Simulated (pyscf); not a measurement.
This saddle point was located with ωB97X-D3(BJ)/def2-SVP in PySCF.

```xyz
7

O     -1.3569    -0.0782    -0.4596
Nb     0.2462    -0.4396    -0.0680
O      0.2831    -1.1847     1.5358
Cl     1.4280    -1.4869    -1.7713
S      1.2857     1.4609     1.3165
H      0.8335     0.0639     1.8702
H      0.0933     2.0544     1.5332
```

Surface: singlet, charge 0. Lowest wavenumbers (cm⁻¹): 1239i, 61, 117, 167, 267.

### Question
Name the species on either side of this saddle.

### Answer
`[O]=[Nb](=[O])[Cl]` + `[SH2]` ⇌ `[O]=[Nb]([OH])([SH])[Cl]`, an addition across a multiple bond or ene-type step read from left to right: H–S broken and Nb–S, H–O formed. At ωB97M-D3(BJ)/def2-TZVP it lies -75.1 kJ/mol from the left side and +192.3 kJ/mol from the right (each side as separated species at their lowest minima found). On the reactant side the descent ends in an adduct with a Nb–S contact, 152.1 kJ/mol under the separated species and 51.2 kJ/mol under the saddle at ωB97X-D3(BJ)/def2-TZVP. At ωB97M-D3(BJ) the saddle lies under the separated reactants, which points to a path from their complex (located at ωB97X-D3(BJ) alone). What is counted as formed (Nb–S) is already present as a longer contact in the reactant adduct; forming that adduct is a step of its own. At the saddle there is also a short H–Nb contact that neither side keeps. At ωB97X-D3(BJ)/def2-TZVP the barrier from the zero used here is -100.9 kJ/mol. One saddle was located; it need not be the lowest between these sides. Elements past Kr carry the def2 core potentials, without spin-orbit coupling.
